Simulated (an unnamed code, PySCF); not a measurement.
This unnamed-code input computes a CAM-B3LYP/def2-TZVPD energy:

Unnamed-code input:
```yaml
crystal:
  periodic: [false, false, false]
  atoms:
    - {symbol: O, position_ang: [-0.01575076, 0.07347674, 1.18707993]}
    - {symbol: C, position_ang: [-0.00126433, 1.11753845, 0.36818709]}
    - {symbol: C, position_ang: [-0.00843004, -1.04295283, 0.36965169]}
    - {symbol: C, position_ang: [0.01530910, 0.78915281, -0.94253072]}
    - {symbol: C, position_ang: [0.01032913, -0.65389182, -0.92716625]}
    - {symbol: H, position_ang: [-0.01836279, -1.99159424, 0.87398983]}
    - {symbol: H, position_ang: [0.02892908, 1.44704524, -1.79191591]}
    - {symbol: H, position_ang: [0.01977666, -1.30234448, -1.78756417]}
basis:
  gaussian:
    orbitals: def2-TZVPD
hamiltonian:
  xc: {name: CAM-B3LYP}
magnetization: {spin_polarized: true, initial_magnetization: 1}
output: {forces: true}
```

**Question.** Write an input for the same energy in PySCF and say what it gives.

**Answer.** 
```python
from pyscf import gto, scf, dft

mol = gto.M(
    atom='''
    O    -0.01575076    0.07347674    1.18707993
    C    -0.00126433    1.11753845    0.36818709
    C    -0.00843004   -1.04295283    0.36965169
    C     0.01530910    0.78915281   -0.94253072
    C     0.01032913   -0.65389182   -0.92716625
    H    -0.01836279   -1.99159424    0.87398983
    H     0.02892908    1.44704524   -1.79191591
    H     0.01977666   -1.30234448   -1.78756417
    ''',
    basis='def2-tzvpd',
    charge=0,
    spin=1,
    verbose=4,
)

mf = dft.UKS(mol, xc='camb3lyp').density_fit(auxbasis='def2-universal-jkfit')
mf.grids.level = 3
mf.conv_tol = 1e-9
mf.max_cycle = 100
mf.max_memory = 1500
mf.kernel()
if not mf.converged:
    mf = mf.newton()
    mf.kernel(mf.make_rdm1())
for _ in range(2):
    mo, _, stable, _ = mf.stability(return_status=True)
    if stable:
        break
    mf.kernel(mf.make_rdm1(mo, mf.mo_occ))
mf.analyze()
```
It gives -229.30212 Eh, and the unnamed code -229.30207 Eh, a difference of 0.05 mEh, from the treatment of integrals and grids.

It need not be the lowest isomer of its formula.
